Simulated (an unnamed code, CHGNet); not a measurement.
**How the volume per atom of chalcopyrite AgGaSe2 moves with the method**

No measured value is used here.

```tsv
level (code)	value (Å³/atom)
CHGNet-r²SCAN	24.86
LDA (unnamed code)	(withheld)
PBE (unnamed code)	25.73
PBE-D3(BJ) (unnamed code)	24.65
```

Q: Some entries are withheld; supply them.

A: 
- LDA (unnamed code), value (Å³/atom): 23.46

The unnamed code's density-functional and Hartree–Fock values are scalar-relativistic unless marked +SOC, with PAW data made under PBE.

Machine-learned potentials (CHGNet-r²SCAN) are trained on DFT data: a solid inside that data is no test of them.
